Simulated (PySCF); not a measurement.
CHF3, charge -1, doublet, at the geometry of the source list (a state made from the parent by changing its charge; the spin is typed, not shown lowest) (in this run its highest filled SCF level lies above zero, so its values depend strongly on the basis, on diffuse functions most of all). Base run: MP2/6-31G in PySCF.

Here is a job for PySCF.
```python
from pyscf import gto, scf, mp

mol = gto.M(
    atom='''
F     1.091700   -0.611800   -0.382800
C     0.001200    0.004600    0.058400
F    -1.060500   -0.691700   -0.331000
F    -0.056900    1.206900   -0.502900
H     0.024500    0.092000    1.158400
''',
    basis='6-31g',
    charge=-1,
    spin=1,
    verbose=4,
)

mf = scf.UHF(mol)
mf.kernel()

pt = mp.MP2(mf)
pt.kernel()
print('E(MP2) = %.10f' % pt.e_tot)
```

The base run was repeated with changes; each row names its change, and settings that it needs were set with it.

```json
[
 {"change": "base", "ΔE vs base (kcal/mol)": "0.000", "SCF-reference <S^2>": "0.753", "SCF cycles": "11"},
 {"change": "charge = -1; multiplicity = 4", "ΔE vs base (kcal/mol)": "278.8", "SCF-reference <S^2>": "3.761", "SCF cycles": "26"},
 {"change": "charge = -2; multiplicity = 1", "ΔE vs base (kcal/mol)": "379.5", "SCF-reference <S^2>": "0.000", "SCF cycles": "12"},
 {"change": "charge = 0; multiplicity = 1", "ΔE vs base (kcal/mol)": "(withheld)", "SCF-reference <S^2>": "0.000", "SCF cycles": "9"},
 {"change": "charge = -1; multiplicity = 6", "ΔE vs base (kcal/mol)": "600.7", "SCF-reference <S^2>": "8.777", "SCF cycles": "15"},
 {"change": "charge = 0; multiplicity = 3", "ΔE vs base (kcal/mol)": "131.8", "SCF-reference <S^2>": "2.010", "SCF cycles": "12"},
 {"change": "charge = 1; multiplicity = 2", "ΔE vs base (kcal/mol)": "194.4", "SCF-reference <S^2>": "0.782", "SCF cycles": "13"}
]
```

### Question
What belongs in the gaps?

### Answer

- charge = 0; multiplicity = 1, ΔE vs base (kcal/mol): -141.3

Open shells are given as the SCF converged; they aren't shown to be the lowest states, and a large step between rows can be another state.

All states are at the same geometry, so the differences are vertical. Another spin state of an ion may lie lower. Anions depend strongly on diffuse functions, and one that lies above the neutral species isn't bound at this level. A row whose <S^2> is well above S(S+1) is a mixture of spin states.
